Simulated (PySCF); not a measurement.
CH2F2, triplet, at the geometry of the source list (a higher spin typed on purpose: for a closed-shell molecule this is an excited state); CASSCF(4,5)/def2-SVP (PySCF).

Input for PySCF:
```python
from pyscf import gto, scf, mcscf
import numpy

mol = gto.Mole()
mol.atom = '''
    F    -1.06190000   -0.75210000   -0.03080000
    C    -0.00280000    0.07300000    0.00700000
    F     1.11210000   -0.67040000   -0.10770000
    H     0.01150000    0.58700000    0.97830000
    H    -0.05900000    0.76250000   -0.84670000
'''
mol.basis = 'def2-svp'
mol.spin = 2
mol.verbose = 4
mol.build()

mf = scf.ROHF(mol)
mf.kernel()
mc = mcscf.CASSCF(mf, 5, 4)
mc.fix_spin_(ss=2.0)
mc.kernel()
occ = numpy.linalg.eigvalsh(mc.fcisolver.make_rdm1(mc.ci, mc.ncas, mc.nelecas))[::-1]
ss = mc.fcisolver.spin_square(mc.ci, mc.ncas, mc.nelecas)[0]
print('natural occupations', occ.round(4), ' <S^2>', round(ss, 4))
```

What the program printed (banner, timings and long lists left out):

```
PySCF version 2.14.0

[INPUT] verbose = 4
[INPUT] num. atoms = 5
[INPUT] num. electrons = 26
[INPUT] charge = 0
[INPUT] spin (= nelec alpha-beta = 2S) = 2
[INPUT] symmetry False subgroup None
[INPUT] Mole.unit = angstrom
[INPUT] Symbol           X                Y                Z      unit          X                Y                Z       unit  Magmom
[...]
nuclear repulsion = 77.8437002914935
number of shells = 24
number of NR pGTOs = 86
number of NR cGTOs = 52
basis = def2-svp
ecp = {}

******** <class 'pyscf.scf.rohf.ROHF'> ********
method = ROHF
initial guess = minao
damping factor = 0
level_shift factor = 0
DIIS = <class 'pyscf.scf.diis.CDIIS'>
diis_start_cycle = 1
diis_space = 8
diis_damp = 0
SCF conv_tol = 1e-09
SCF conv_tol_grad = None
SCF max_cycles = 50
direct_scf = True
direct_scf_tol = 1e-13
num. doubly occ = 12  num. singly occ = 2
Set gradient conv threshold to 3.16228e-05
init E= -237.901988287428
[...]
cycle= 1 E= -237.180094856806  delta_E= 0.722  |g|= 0.693  |ddm|= 9.98
[...]
cycle= 2 E= -237.248667635256  delta_E= -0.0686  |g|= 0.492  |ddm|= 3.92
[...]
cycle= 3 E= -237.301124306145  delta_E= -0.0525  |g|= 0.0865  |ddm|= 1.15
[...]
cycle= 4 E= -237.303074567363  delta_E= -0.00195  |g|= 0.0258  |ddm|= 0.114
[...]
cycle= 5 E= -237.303744702643  delta_E= -0.00067  |g|= 0.0124  |ddm|= 0.146
[...]
cycle= 6 E= -237.303929991042  delta_E= -0.000185  |g|= 0.00319  |ddm|= 0.095
[...]
cycle= 7 E= -237.303942693075  delta_E= -1.27e-05  |g|= 0.000979  |ddm|= 0.0331
[...]
cycle= 8 E= -237.303943290534  delta_E= -5.97e-07  |g|= 0.000417  |ddm|= 0.00634
[...]
cycle= 9 E= -237.303943726006  delta_E= -4.35e-07  |g|= 0.00029  |ddm|= 0.00722
[...]
cycle= 10 E= -237.303943923583  delta_E= -1.98e-07  |g|= 0.000304  |ddm|= 0.00323
[...]
cycle= 11 E= -237.303942367141  delta_E= 1.56e-06  |g|= 0.000138  |ddm|= 0.0355
[...]
cycle= 12 E= -237.303942077186  delta_E= 2.9e-07  |g|= 5.85e-05  |ddm|= 0.0209
[...]
cycle= 13 E= -237.303942076607  delta_E= 5.79e-10  |g|= 1.57e-05  |ddm|= 0.00263
[...]
Extra cycle  E= -237.303942077444  delta_E= -8.37e-10  |g|= 1.06e-05  |ddm|= 0.000294
converged SCF energy = -237.303942077444

******** <class 'pyscf.mcscf.mc1step.CASSCF'> ********
CAS (3e+1e, 5o), ncore = 11, nvir = 36
max_cycle_macro = 50
max_cycle_micro = 4
conv_tol = 1e-07
conv_tol_grad = None
orbital rotation max_stepsize = 0.02
orbital rotation threshold for CI restart = 0.01
augmented hessian ah_max_cycle = 30
augmented hessian ah_conv_tol = 1e-12
[...]
with_dep4 0
natorb = False
canonicalization = True
sorting_mo_energy = False
ao2mo_level = 2
internal_rotation = False
******** <class 'pyscf.fci.addons.SpinPenaltyFCISolver'> ********
max. cycles = 50
conv_tol = 1e-08
davidson only = True
linear dependence = 1e-12
level shift = 0.001
max iter space = 12
nroots = 1
pspace_size = 400
spin = None
CASCI E = -237.311137915573  S^2 = 2.0000000
Set conv_tol_grad to 0.000316228
macro iter   1 ( 21 JK    4 micro), CASSCF E = -237.319296008030  dE = -8.15809246e-03  S^2 = 2.0000000
               |grad[o]|=0.0179  |grad[c]|=0.0112  |ddm|=0.0584  |maxRot[o]|=0.195
macro iter   2 ( 21 JK    4 micro), CASSCF E = -237.325918667112  dE = -6.62265908e-03  S^2 = 2.0000000
               |grad[o]|=0.019  |grad[c]|=0.00486  |ddm|=0.0103  |maxRot[o]|=0.225
macro iter   3 ( 21 JK    4 micro), CASSCF E = -237.328727651877  dE = -2.80898476e-03  S^2 = 2.0000000
               |grad[o]|=0.0127  |grad[c]|=0.0107  |ddm|=0.0158  |maxRot[o]|=0.243
macro iter   4 ( 21 JK    4 micro), CASSCF E = -237.332163434892  dE = -3.43578301e-03  S^2 = 2.0000000
               |grad[o]|=0.0092  |grad[c]|=0.00966  |ddm|=0.0135  |maxRot[o]|=0.313
macro iter   5 ( 21 JK    4 micro), CASSCF E = -237.335094491005  dE = -2.93105611e-03  S^2 = 2.0000000
               |grad[o]|=0.00834  |grad[c]|=0.00696  |ddm|=0.0111  |maxRot[o]|=0.313
macro iter   6 ( 21 JK    4 micro), CASSCF E = -237.336736782972  dE = -1.64229197e-03  S^2 = 2.0000000
               |grad[o]|=0.00592  |grad[c]|=0.00471  |ddm|=0.00836  |maxRot[o]|=0.313
macro iter   7 ( 16 JK    4 micro), CASSCF E = -237.337014586968  dE = -2.77803996e-04  S^2 = 2.0000000
               |grad[o]|=0.00299  |grad[c]|=0.00181  |ddm|=0.00604  |maxRot[o]|=0.142
macro iter   8 ( 10 JK    3 micro), CASSCF E = -237.337021928564  dE = -7.34159590e-06  S^2 = 2.0000000
               |grad[o]|=0.000823  |grad[c]|=0.000156  |ddm|=0.00119  |maxRot[o]|=0.00804
macro iter   9 (  4 JK    1 micro), CASSCF E = -237.337022022535  dE = -9.39718916e-08  S^2 = 2.0000000
               |grad[o]|=9.43e-05  |grad[c]|=7.07e-05  |ddm|=0.000129  |maxRot[o]|=0.000887
1-step CASSCF converged in   9 macro (156 JK  32 micro) steps
CASSCF canonicalization
Density matrix diagonal elements [1.94573782 1.03743293 0.95950374 0.04706785 0.01025765]
CASSCF energy = -237.337022022535
CASCI E = -237.337022022535  E(CI) = -5.02491765800409  S^2 = 2.0000000
natural occupations [1.9461 1.0374 0.9592 0.047  0.0102]  <S^2> 2.0
```
